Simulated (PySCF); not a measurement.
Constitutional and geometric isomers with formula C4H6. All species are isolated molecules in the gas phase. Strings in code marks are SMILES.

The S1–T1 gap (TDA) from two functionals at the same geometries (CAM-B3LYP-D3(BJ)/def2-TZVP), both in PySCF: PBE-D3(BJ)/def2-TZVP and TPSSh-D3(BJ)/def2-TZVP. Excitations are Tamm–Dancoff values on a coarser integration grid. The basis has no diffuse functions, so Rydberg states are missing or too high.

```csv
species,PBE-D3(BJ)/def2-TZVP (eV)
`C#CCC`,1.05
`C1[C@H]2C[C@@H]12`,0.32
`C1(=C)CC1`,1.85
```

Problem. What does TPSSh-D3(BJ)/def2-TZVP give for each?

Solution. 
- `C#CCC`: 1.39
- `C1[C@H]2C[C@@H]12`: 0.61
- `C1(=C)CC1`: 2.20
Over these rows, drawn at random from the members with no instability flagged (it was tested for open shells, ions and some series alone), PBE minus TPSSh-D3(BJ): mean -0.33 eV, from -0.36 eV to -0.29 eV.
